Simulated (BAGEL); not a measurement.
**One shape, several levels: MgSiH4O (SMILES [MgH][O][SiH3])**

Aim: a comparison of 4 runs (B3LYP/6-31G*, B3LYP/def2-SVPD, PBE0/def2-SVPD, RI-MP2/def2-SVPD) of MgSiH4O. 

The calculation is run with BAGEL 1.2.2.

3 further runs of the same task are left out: 1 that didn't finish, 2 set aside as unsound or not needed.

## 1. The molecule

The species is MgSiH4O (7 atoms), meant as a singlet with charge 0. As SMILES, `[MgH][O][SiH3]`. The shape is that of a PBE0-D4/def2-TZVP optimisation.

Bond lengths: Mg1–O2 1.795 Å, O2–Si3 1.611 Å, Mg1–H4 1.687 Å, Si3–H5 1.493 Å, Si3–H6 1.493 Å, Si3–H7 1.493 Å. Angles: Mg1–O2–Si3 179.9°, O2–Mg1–H4 180.0°, O2–Si3–H5 111.5°, O2–Si3–H6 111.5°, O2–Si3–H7 111.5°, H5–Si3–H6 107.4°, H5–Si3–H7 107.4°, H6–Si3–H7 107.4°.

## 2. A single-point energy at B3LYP/6-31G(d) (density fitting with qzvpp-jkfit, spherical functions) (run 1)

Input file job.json:

```json
{ "bagel" : [

{
  "title" : "molecule",
  "basis" : "6-31gs.json",
  "df_basis" : "qzvpp-jkfit",
  "angstrom" : true,
  "geometry" : [
    { "atom" : "Mg", "xyz" : [      -1.996200,      -0.730800,      -0.536500 ] },
    { "atom" : "O", "xyz" : [      -0.357000,      -0.142800,      -0.102800 ] },
    { "atom" : "Si", "xyz" : [       1.113900,       0.387400,       0.285700 ] },
    { "atom" : "H", "xyz" : [      -3.537300,      -1.283600,      -0.944300 ] },
    { "atom" : "H", "xyz" : [       1.836000,       0.918800,      -0.908200 ] },
    { "atom" : "H", "xyz" : [       1.049600,       1.486200,       1.294600 ] },
    { "atom" : "H", "xyz" : [       1.952200,      -0.703400,       0.865900 ] }
  ]
},

{ "title" : "ks", "xc_func" : "b3lyp" },

{ "title" : "print", "file" : "orbitals.molden", "orbitals" : true }

]}
```

The basis set 6-31G* is read from a file made from the Basis Set Exchange's data (not shown).

Command:

```
$ BAGEL_NUM_THREADS=1 BAGEL job.json > job.out
```

The program printed:

```text
* using 1 threads per process

  ===============================================================
  ===============================================================

  *** Geometry ***

[... 20 lines left out ...]
    * Removing 10425 points whose weight is below 1.00e-10
[... 2 lines left out ...]
  === Nuclear Repulsion ===
   122.9471312368

       - DIIS with orbital gradients will be used.

  === KS iteration (b3lyp / 6-31gs.json) ===
      0       -545.99609996          0.17500411           0.73
      1       -544.03787586          0.08461729           0.57
      2       -538.91085064          0.25841545           0.56
[... 17 lines of this table left out ...]
     20       -567.26625029          0.00000001           0.43
    * SCF iteration converged.

    * Permanent dipole moment:
           (    0.444516,     0.159697,     0.117559) a.u.

    * METHOD: KS                                  10.13

    * METHOD: PRINT                                0.02

  ===============================================================
```

Run time: 11 s. Hardware: 1 thread of AMD EPYC 7R43 (Zen 3), shared host; peak memory 0.28 GiB.

## 3. The energy at B3LYP/def2-SVPD (density fitting with qzvpp-jkfit) (run 2)

Input file input.json:

```json
{ "bagel" : [

{
  "title" : "molecule",
  "basis" : "def2-svpd.json",
  "df_basis" : "qzvpp-jkfit",
  "angstrom" : true,
  "geometry" : [
    { "atom" : "Mg", "xyz" : [      -1.996200,      -0.730800,      -0.536500 ] },
    { "atom" : "O", "xyz" : [      -0.357000,      -0.142800,      -0.102800 ] },
    { "atom" : "Si", "xyz" : [       1.113900,       0.387400,       0.285700 ] },
    { "atom" : "H", "xyz" : [      -3.537300,      -1.283600,      -0.944300 ] },
    { "atom" : "H", "xyz" : [       1.836000,       0.918800,      -0.908200 ] },
    { "atom" : "H", "xyz" : [       1.049600,       1.486200,       1.294600 ] },
    { "atom" : "H", "xyz" : [       1.952200,      -0.703400,       0.865900 ] }
  ]
},

{ "title" : "ks", "xc_func" : "b3lyp" },

{ "title" : "print", "file" : "orbitals.molden", "orbitals" : true }

]}
```

The basis set def2-SVPD is read from a file made from the Basis Set Exchange's data (not shown).

Command:

```
$ BAGEL_NUM_THREADS=1 BAGEL input.json > input.out
```

The program printed:

```text
* using 1 threads per process

  ===============================================================
  ===============================================================

  *** Geometry ***

[... 20 lines left out ...]
    * Removing 10425 points whose weight is below 1.00e-10
[... 2 lines left out ...]
  === Nuclear Repulsion ===
   122.9471312368

       - DIIS with orbital gradients will be used.

  === KS iteration (b3lyp / def2-svpd.json) ===
      0       -547.22840520          0.09543647           0.85
      1       -533.52714120          0.09683882           0.71
      2       -506.07777889          0.15458610           0.64
[... 13 lines of this table left out ...]
     16       -567.09582483          0.00000000           0.58
    * SCF iteration converged.

    * Permanent dipole moment:
           (    0.539404,     0.193891,     0.142611) a.u.

    * METHOD: KS                                  12.38

    * METHOD: PRINT                                0.05

  ===============================================================
```

Run time: 14 s. Hardware: 1 thread of AMD EPYC 7R43 (Zen 3), shared host; peak memory 0.42 GiB.

Run 3 isn't shown in full; the table further down has it.

## 4. A single-point energy at RI-MP2/def2-SVPD (density fitting with qzvpp-jkfit) (run 4)

Input file job.json:

```json
{ "bagel" : [

{
  "title" : "molecule",
  "basis" : "def2-svpd.json",
  "df_basis" : "qzvpp-jkfit",
  "angstrom" : "true",
  "geometry" : [
    { "atom" : "Mg", "xyz" : [   -1.996200,   -0.730800,   -0.536500 ] },
    { "atom" : "O", "xyz" : [   -0.357000,   -0.142800,   -0.102800 ] },
    { "atom" : "Si", "xyz" : [    1.113900,    0.387400,    0.285700 ] },
    { "atom" : "H", "xyz" : [   -3.537300,   -1.283600,   -0.944300 ] },
    { "atom" : "H", "xyz" : [    1.836000,    0.918800,   -0.908200 ] },
    { "atom" : "H", "xyz" : [    1.049600,    1.486200,    1.294600 ] },
    { "atom" : "H", "xyz" : [    1.952200,   -0.703400,    0.865900 ] }
  ]
},
{
  "title" : "hf",
  "charge" : 0
},
{
  "title" : "mp2",
  "charge" : 0,
  "ncore" : 7
}

]}
```

The basis set def2-SVPD is read from a file made from the Basis Set Exchange's data (not shown).

Command:

```
$ BAGEL_NUM_THREADS=1 BAGEL job.json > job.out
```

The program printed:

```text
* using 1 threads per process

  ===============================================================
  ===============================================================

  *** Geometry ***

[... 31 lines left out ...]
    * SCF iteration converged.
[... 1 line left out ...]
    * Permanent dipole moment:
[... 2 lines left out ...]
    * METHOD: HF                                   1.27

  *** RHF ***

  === Nuclear Repulsion ===
   122.9471312368

      * DIIS with orbital gradients will be used.

  === RHF iteration (def2-svpd.json) ===
      0       -565.59064289          0.00000000           0.09
    * SCF iteration converged.

    * Permanent dipole moment:
           (    0.473092,     0.170059,     0.125079) a.u.

  === DF-MP2 calculation ===

    * freezing 7 orbitals
    * 3-index integral transformation done
    * assembly done

      MP2 correlation energy:   -0.3502553393      0.06

      MP2 total energy:       -565.9408982252

    * METHOD: MP2                                  0.27

  ===============================================================
```

It took 2.4 s on 1 thread of AMD EPYC 7R43 (Zen 3), shared host; peak memory 0.1 GiB.

## 5. All runs side by side

```tsv
run	level	frozen core orbitals	energy (Eh)	dipole moment (D)	HOMO energy (eV)	LUMO energy (eV)	wall time
1	B3LYP/6-31G* (density fitting with qzvpp-jkfit, spherical functions)	–	-567.266250	1.24	-7.62	-1.04	11 s
2	B3LYP/def2-SVPD (density fitting with qzvpp-jkfit)	–	-567.095825	1.50	-7.80	-1.18	14 s
3	PBE0/def2-SVPD (density fitting with qzvpp-jkfit)	–	-566.730494	1.52	-8.00	-0.90	13 s
4	RI-MP2/def2-SVPD (density fitting with qzvpp-jkfit)	7	-565.940898	–	–	–	2.4 s
```

## 6. Outcome

```
                                          quantity          value
                               run 4: total energy  -565.94090 Eh
run 4: correlation energy (7 core orbitals frozen)     -350.3 mEh
```

**Reading.** Over runs 1, 2, 3 the dipole moment (its size) runs from 1.24 D (B3LYP/6-31G*) to 1.52 D (PBE0/def2-SVPD). The two ends differ in method and basis. Over runs 1, 2, 3 the HOMO–LUMO gap runs from 6.59 eV (B3LYP/6-31G*) to 7.10 eV (PBE0/def2-SVPD). Totals of different functionals can't be ranked against each other. All runs together took 40 s, the longest 14 s.
